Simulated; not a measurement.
Relaxing Ta₂Se₃

Method: DFT PBE, scalar-relativistic, plane waves, PAW.

The start puts Ta₂Se₃ on the A-type sesquioxide structure type (P-3m1, No. 164), with Ta in place of La, Se in place of O, at a guessed volume.

Input of the last, converged step (default PAW datasets):

```yaml
crystal:
  lattice:
    - [4.4079095485, 0.0, 0.0]
    - [-2.2039547742, 3.8173616466, 0.0]
    - [0.0, 0.0, 7.3379899292]
  atoms:
    - { symbol: Ta, position: [0.3333333333, 0.6666666667, 0.102396083] }
    - { symbol: Ta, position: [0.6666666667, 0.3333333333, 0.897603917] }
    - { symbol: Se, position: [0.0, 0.0, 0.0] }
    - { symbol: Se, position: [0.3333333333, 0.6666666667, 0.7400062394] }
    - { symbol: Se, position: [0.6666666667, 0.3333333333, 0.2599937606] }
basis:
  ecutwfc: 420
kpoints:
  mp_grid: { grid: [12, 12, 6] }
hamiltonian:
  xc: pbe
scf:
  occupations: { method: gaussian, width: 0.1 }
output:
  forces: true
  stress: true
  eigenvalues: true
relax:
  adjacent_minimum: "off"
  f_tol: 0.01
  max_steps: 80
  cell: { stress_tol: 0.05 }
```

Launched as:

```bash
dft run input.yaml --threads 1 --pin off --max-ram 2560MiB --backend cpu --events-out ev --progress --plain --runs-dir out
```

It took 4.6 min on 1 thread of Arm Neoverse V1, with other jobs on the host, peak memory 0.66 GiB.

End of the output:

```
SCF converged after 8 iterations
Free energy (F): -36274.388393 eV
Harris-Foulkes:  -36274.388393 eV  (|F-HF|=5.09e-11)
Internal energy: -36274.386948 eV  (E = F + TS)
E sigma→0 (E₀):  -36274.387670 eV
Entropy (-TS):   -0.001445 eV (-0.289 meV/atom)
Fermi energy:    9.949732 eV
--- Per-component energies (eV) ---
  E_band       = -1554.937284
  E_kinetic    = 1091.515761
  E_local      = -12456.390133  (includes V_loc(G=0)·N_el)
  E_nonlocal   = -1757.030975
  E_hartree    = 5921.328967
  E_xc         = -751.087891
  E_vxc        = -704.856930  (∫ρ·V_xc dr)
  E_paw        = -22528.174761  (= ΣΔE_a)
  E_vpaw       = 429.168564  (= ΣTr[D̂ρ^β])
  E_aug_tail   = -0.001502  (compensation charges beyond the density's cutoff)
  E_ewald      = -5794.546414
  E_smearing   = -0.001445  (= −TS)
  E_closure    = 0.000000  (closes the sum)
  Σ components = -36274.388393   (vs F -36274.388393, Δ=0.00e0)
--- Forces (eV/Å), atoms counted from 1 ---
  atom   1  Ta     0.00000000     0.00000000     0.00069989
  atom   2  Ta     0.00000000     0.00000000    -0.00069989
  atom   3  Se     0.00000000     0.00000000     0.00000000
  atom   4  Se     0.00000000     0.00000000    -0.00073849
  atom   5  Se     0.00000000     0.00000000     0.00073849
  max |Σ_I F_I| component: 1.36e-17 eV/Å
--- Stress (GPa, compression-positive) ---
        0.002805       0.000000       0.000000
        0.000000       0.002805       0.000000
        0.000000       0.000000       0.016202
  P = ⅓ Tr σ = 0.0073 GPa (0.073 kbar)
--- Relaxed structure (6 steps of the walk, 6 accepted, 1 SCFs on fresh bases) ---
  F+E_penalty+E_count = -36274.38839292 eV   max|allowed force component| = 7.385e-4 eV/Å   (the final SCF, on the basis selected at the relaxed cell)
  cell:  # Å, volume = 127.3213 Å³
    - [4.407089, 0.000000, 0.000000]
    - [-2.203544, 3.816651, 0.000000]
    - [0.000000, 0.000000, 7.569494]
  atoms:
    - { symbol: Ta, position: [0.333333, 0.666667, 0.099111] }
    - { symbol: Ta, position: [0.666667, 0.333333, 0.900889] }
    - { symbol: Se, position: [0.000000, 0.000000, 0.000000] }
    - { symbol: Se, position: [0.333333, 0.666667, 0.747750] }
    - { symbol: Se, position: [0.666667, 0.333333, 0.252250] }
```

Total energies depend on the potentials used, so only differences within one code and one set of settings carry meaning.

The result has space group P-3m1 (No. 164). Around Ta lie 7 Se at 2.65–2.80 Å and 3 Ta at 2.95 Å; Se on Wyckoff site a (1 atom of the primitive cell) has 6 Ta at 2.65 Å and 6 Se at 3.18 Å; around Se on Wyckoff site d (2 atoms of the primitive cell) lie 4 Ta at 2.66–2.80 Å and 3 Se at 3.18 Å.

Against the elements it lies at -0.53 eV/atom. The zero of energy is the elements' standard structures at the same level; no fitted shifts are applied.

The k mesh leaves about 4 meV/atom of noise in metals. No dispersion correction is applied, so the spacing between layers, chains or molecules is poorly fixed, and with it the volume and density. Spin–orbit coupling is left out.

Symmetry constrained the relaxation, so the result can be a saddle point.